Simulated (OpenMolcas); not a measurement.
**quartet LiO, step by step**

Aim: the energy (UHF/STO-3G), then a single-point energy (CASSCF(3,3)/STO-3G), then a single-point energy (CASPT2(3,3)/STO-3G), then a single-point energy (SC-NEVPT2(3,3)/STO-3G), then a single-point energy (MRCI(3,3)/STO-3G) of quartet LiO. 

The calculation is run with OpenMolcas 26.06.

## 1. The system as given

LiO has 2 atoms, charge 0, and is taken as a quartet. As SMILES of the parent species, `[Li][O]`. The shape is that of a PBE0-D4/def2-TZVP optimisation. That shape belongs to the parent species and isn't relaxed for this state.

Bond lengths: Li1–O2 1.681 Å.

## 2. A single-point energy at UHF/STO-3G (run 1)

File step1.inp:

```
* LiO Hartree-Fock

&GATEWAY
 BasLib=$CurrDir
 Coord
 2
 angstrom
 Li       0.000000       0.000000      -0.057440
 O        0.000000       0.000000       1.623240
 Basis=STO-3G
 Group=NoSym

&SEWARD

&SCF
 UHF
 Spin=4
 Scramble=0.25
 PrOrbitals=1 1
```

The basis set STO-3G is read from a file made from the Basis Set Exchange's data (not shown).

Started as:

```bash
export MOLCAS_MEM=1860
pymolcas step1.inp > step1.log
```

What it wrote (excerpt; [...] marks lines left out):

```text
--- Start Module: gateway ---
[...]
--- Stop Module: gateway /rc=_RC_ALL_IS_WELL_ ---
--- Start Module: seward ---
[...]
      Basis functions           10
--- Stop Module: seward /rc=_RC_ALL_IS_WELL_ ---
--- Start Module: scf ---
[...]
       Convergence after  17 Iterations
[...]
::    Total SCF energy                                -81.1310333888
[...]
      Total spin, S                                     1.5008299492
[...]
      Total electronic charge=   11.000000
      Total            charge=   -0.000000
[...]
      Dipole Moment (debye):
      Origin of the operator (angstrom)=    0.0000    0.0000    1.1108
                   X=  2.3098E-06               Y= -4.3391E-06               Z=  3.8526E+00           Total=  3.8526E+00
      Quadrupole Moment (debye*angstrom):
[...]
--- Stop Module: scf /rc=_RC_ALL_IS_WELL_ ---
[...]
```

Run time: 1.8 s. Hardware: 1 thread of Arm Neoverse V1, shared host; peak memory 0.37 GiB.

## 3. The energy at CASSCF(3,3)/STO-3G (run 2)

File step2.inp:

```
&gateway
  baslib=$CurrDir
  coord
  2
  angstrom
  Li       0.000000       0.000000      -0.057440
  O        0.000000       0.000000       1.623240
  basis=STO-3G
  group=NoSym

&seward

&rasscf
  fileorb=$CurrDir/step1.UnaOrb
  spin=4
  nactel=3 0 0
  inactive=4
  ras2=3
  orblisting=Nothing
```

The basis set STO-3G is read from a file made from the Basis Set Exchange's data (not shown).

Started as:

```bash
export MOLCAS_MEM=1860
pymolcas step2.inp > step2.log
```

What it wrote (excerpt; [...] marks lines left out):

```text
--- Start Module: gateway ---
[...]
--- Stop Module: gateway /rc=_RC_ALL_IS_WELL_ ---
--- Start Module: seward ---
[...]
      Basis functions           10
--- Stop Module: seward /rc=_RC_ALL_IS_WELL_ ---
--- Start Module: rasscf ---
[...]
      Number of active orbitals                  3
[...]
      Spin quantum number                      1.5
[...]
      Active orbitals                            3
[...]
      Number of CSFs                             1
[...]
      Number of root(s) required                 1
[...]
      Convergence after  7 iterations
[...]
      printout of CI-coefficients larger than  0.05 for root  1
      energy=     -81.129493
      conf/sym  111     Coeff  Weight
             1  uuu   1.00000 1.00000
      Natural orbitals and occupation numbers for root  1
      sym 1:   1.000000   1.000000   1.000000
      ************************************************************************************************************************
      *                                                    Final results                                                     *
[...]
::    RASSCF root number  1 Total energy:    -81.12949333
[...]
      Total electronic charge=   11.000000
      Total            charge=   -0.000000
[...]
      Dipole Moment (debye):
      Origin of the operator (angstrom)=    0.0000    0.0000    1.1108
                   X=  1.2874E-06               Y= -2.3915E-06               Z=  3.8534E+00           Total=  3.8534E+00
      Quadrupole Moment (debye*angstrom):
[...]
--- Stop Module: rasscf /rc=_RC_ALL_IS_WELL_ ---
[...]
```

Wall time 1.7 s (1 thread of Arm Neoverse V1, shared host); peak memory 0.37 GiB.

## 4. A single-point energy at CASPT2(3,3)/STO-3G (run 3)

File step3.inp:

```
* LiO CASPT2

&GATEWAY
 BasLib=$CurrDir
 Coord
 2
 angstrom
 Li       0.000000       0.000000      -0.057440
 O        0.000000       0.000000       1.623240
 Basis=STO-3G
 Group=NoSym

&SEWARD

&RASSCF
 FileOrb=$CurrDir/step2.RasOrb
 Spin=4
 Nactel=3 0 0
 Inactive=4
 Ras2=3
 OrbListing=Nothing

&CASPT2
 Imaginary=0.1
 Frozen=1
```

The basis set STO-3G is read from a file made from the Basis Set Exchange's data (not shown).

Started as:

```bash
export MOLCAS_MEM=1860
pymolcas step3.inp > step3.log
```

What it wrote (excerpt; [...] marks lines left out):

```text
--- Start Module: gateway ---
[...]
--- Stop Module: gateway /rc=_RC_ALL_IS_WELL_ ---
[...]
      Basis functions           10
[...]
--- Start Module: rasscf ---
[...]
      Number of active orbitals                  3
[...]
      Spin quantum number                      1.5
[...]
      Active orbitals                            3
[...]
      Number of CSFs                             1
[...]
      Number of root(s) required                 1
[...]
      Convergence after  4 iterations
[...]
      printout of CI-coefficients larger than  0.05 for root  1
      energy=     -81.129493
      conf/sym  111     Coeff  Weight
             1  uuu   1.00000 1.00000
      Natural orbitals and occupation numbers for root  1
      sym 1:   1.000000   1.000000   1.000000
      ************************************************************************************************************************
      *                                                    Final results                                                     *
[...]
::    RASSCF root number  1 Total energy:    -81.12949333
[...]
      Total electronic charge=   11.000000
      Total            charge=   -0.000000
[...]
      Dipole Moment (debye):
      Origin of the operator (angstrom)=    0.0000    0.0000    1.1108
                   X=  2.4887E-06               Y= -3.5033E-06               Z=  3.8535E+00           Total=  3.8535E+00
      Quadrupole Moment (debye*angstrom):
[...]
--- Stop Module: rasscf /rc=_RC_ALL_IS_WELL_ ---
--- Start Module: caspt2 ---
[...]
 ###    WARNING: User changed nr of frozen orbitals.                         ###
 ###############################################################################
[...]
      E2 (Variational):          -0.0059117174
      Total energy:             -81.1354050450
[...]
      Reference weight:           0.99677
[...]
::    CASPT2 Root  1     Total energy:    -81.13540505
[...]
--- Stop Module: caspt2 /rc=_RC_ALL_IS_WELL_ ---
[...]
```

Run time: 1.7 s. Hardware: 1 thread of Arm Neoverse V1, shared host; peak memory 0.37 GiB.

(Continued in part 2 of 2.)
